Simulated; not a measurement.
Input (wB97X-V/def2-TZVP):

Input:
```yaml
crystal:
  periodic: [false, false, false]
  atoms:
    - {symbol: C, position_ang: [-0.55605097, 0.18033122, 0.03102555]}
    - {symbol: N, position_ang: [0.60071743, -0.32134114, -0.04481058]}
    - {symbol: H, position_ang: [-1.42101256, -0.48252082, -0.00491200]}
    - {symbol: H, position_ang: [-0.76996694, 1.24934935, 0.13218350]}
    - {symbol: H, position_ang: [1.32226330, 0.40057215, 0.00024922]}
basis:
  gaussian:
    orbitals: def2-TZVP
hamiltonian:
  xc: {name: wB97X-V}
relax: {f_tol: 0.003, max_steps: 100}
```

End of the output:

```
467 factors; their error is unknown
integrals: 0.05 GiB planned
150 factors; integrals over basis functions are off by at most 1.1e-6 eV
mean field: 0.22 GiB planned
mean field evaluation 64: about -2575.1104 eV, gradient 1.4e-5 eV
mean field -2575.11039964 eV, -94.6335617142 hartree, gradient 1.4e-5 eV, S^2 0.000000; 1 other end points of the search recorded, 0 dependent functions left out
the calculation of the forces begins
reference -2575.11039829 eV, -94.6335616645 hartree; 8, 8 occupied and 72, 72 virtual orbitals, 467 factors
Total energy: -2575.11039829 eV, -94.6335616645 hartree
Atom 0 at    -0.555758     0.178850     0.030885 Å, force     0.000360     0.000038    -0.000006 eV/Å
Atom 1 at     0.601090    -0.323442    -0.045008 Å, force    -0.001150    -0.000526    -0.000016 eV/Å
Atom 2 at    -1.422629    -0.484644    -0.005058 Å, force     0.000616     0.000594     0.000037 eV/Å
Atom 3 at    -0.762627     1.250692     0.132106 Å, force    -0.000031    -0.000724    -0.000064 eV/Å
Atom 4 at     1.315874     0.404935     0.000810 Å, force     0.000204     0.000618     0.000050 eV/Å
Dipole moment:    -0.167387     0.396102     0.039848 e Å
```
